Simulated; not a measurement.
## Appearance energy of a fragment ion: C3H4F2O → C2H3O+ + CHF2 + e⁻

Species: C3H4F2O `CC(=O)C(F)F`, singlet; C2H3O+ `CC#[O+]`, singlet; CHF2 (difluoromethyl radical) `F[CH]F`, doublet. 

Shapes, held fixed at every level: PBE0-D4/def2-TZVP. Flexible molecules stand in one conformer, not always the lowest. Programs: an electronic-structure code. Electronic energies: no zero-point or thermal term.

```json
{"level": "HF/def2-SVP", "kind": "Hartree–Fock", "ΔE (eV)": "+9.37", "less CCSD(T)/CBS estimate": "-1.33", "core time (sum over the molecules)": "–"}
{"level": "SPW92/def2-TZVPP", "kind": "LDA", "ΔE (eV)": "+11.06", "less CCSD(T)/CBS estimate": "+0.36", "core time (sum over the molecules)": "6.7 s"}
{"level": "PBE-D4/def2-TZVPP", "kind": "GGA", "ΔE (eV)": "+10.48", "less CCSD(T)/CBS estimate": "-0.22", "core time (sum over the molecules)": "13 s"}
{"level": "B3LYP-D4/def2-TZVPP", "kind": "global hybrid", "ΔE (eV)": "+10.56", "less CCSD(T)/CBS estimate": "-0.14", "core time (sum over the molecules)": "19 s"}
{"level": "BHLYP-D4/def2-TZVPP", "kind": "global hybrid", "ΔE (eV)": "+10.50", "less CCSD(T)/CBS estimate": "-0.20", "core time (sum over the molecules)": "15 s"}
{"level": "PBE0-D4/def2-TZVPP", "kind": "global hybrid", "ΔE (eV)": "+10.58", "less CCSD(T)/CBS estimate": "-0.12", "core time (sum over the molecules)": "14 s"}
{"level": "CCSD(T)/def2-SVP", "kind": "coupled cluster or CI", "ΔE (eV)": "+10.30", "less CCSD(T)/CBS estimate": "-0.40", "core time (sum over the molecules)": "30 s"}
{"level": "CCSD(T)/CBS estimate", "kind": "coupled cluster or CI", "ΔE (eV)": "+10.70", "less CCSD(T)/CBS estimate": "0.00", "core time (sum over the molecules)": "15 min"}
```

The highest level, CCSD(T)/CBS estimate, gives ΔE = +10.70 eV; the levels span +9.37 to +11.06. The column of differences is taken from that level and isn't an error. No measured value is set beside it here. Open shells run unrestricted unless RO is named. The CBS estimate extrapolates MP2 from def2-TZVPP and def2-QZVPP and adds CCSD(T) − MP2 in the triple-zeta set, cores frozen. The onset seen in experiment also holds zero-point changes and kinetic shifts. Core time is wall time times threads, on shared x86 and Arm servers, and rough.

Run times: 21 of the runs behind this (inputs of 4 to 10 atoms) took 0.55 s to 1.9 min of wall time each (median 1.6 s), on 2 to 4 threads of Arm Neoverse V2 (where recorded). Of these: CCSD(T)/def2-SVP single point (3 runs), 0.55 to 6.5 s each; PBE0-D4/def2-TZVPP single point (3 runs), 1 to 2.2 s each; B3LYP-D4/def2-TZVPP single point (3 runs), 1.2 to 3.5 s each; PBE-D4/def2-TZVPP single point (3 runs), 1.1 to 1.9 s each; BHLYP-D4/def2-TZVPP single point (3 runs), 1.1 to 2.3 s each; PBE0-D4/def2-TZVP vibrational analysis (3 runs), 27 s to 1.9 min each. Each time covers all that its run computed. Some hosts were shared with other jobs. The program was a development build.
